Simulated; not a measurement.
**Which method gave which barrier?**

Saddle point of C3H9N, closed shell (C₃H₉N (CC(C)N) → C₃H₆ (C=CC) + NH₃; bonds formed: N1–H8; bonds broken: N1–C2, C5–H8), PBE0-D4/def2-TZVP structure:

N1  (-1.302, 0.414, 0.357)
C2  (0.028, 0.081, -0.437)
H3  (-0.274, 0.111, -1.492)
C4  (0.448, -1.317, -0.041)
C5  (0.900, 1.168, 0.064)
H6  (1.876, 0.829, 0.411)
H7  (0.994, 2.023, -0.605)
H8  (-0.645, 1.082, 0.967)
H9  (-1.948, 0.974, -0.195)
H10  (-1.804, -0.362, 0.793)
H11  (0.725, -1.338, 1.017)
H12  (-0.327, -2.068, -0.220)
H13  (1.329, -1.598, -0.619)
(Å)

Computed with an electronic-structure code (basis: def2-TZVPP, with def2-QZVPP for the basis limit); correlated methods freeze the cores. Extrapolation: Hartree–Fock as exp(−7.88 √X), correlation as X^−2.97. Four methods, as single points on the PBE0-D4 structures, gave these electronic barriers from the start structure: 2.857, 3.077, 3.153, 3.678 eV.

Problem. The methods were, in alphabetical order, HF, MP2, PBE-D4, PBE0-D4. Which gave which? (A judgement: the text doesn't fix the answer.)

Solution. Computed: PBE-D4 2.857; PBE0-D4 3.077; MP2 3.153; HF 3.678 eV. For comparison, CCSD(T) at an estimated basis limit (MP2 extrapolated from triple and quadruple zeta, plus CCSD(T) − MP2 in triple zeta) gives 3.176 eV.

The T1 diagnostic stays at or below 0.013.

For scale, one of the runs: CCSD(T)/def2-TZVPP, 250 basis functions, launched by `dft run in.yaml --threads 4 --pin off --events-out ev --progress --plain --max-ram 9574MiB`. The run took 32 s on 4 CPU threads of an AMD EPYC 9R45 (shared host), with 5.6 GiB of host memory at its peak.
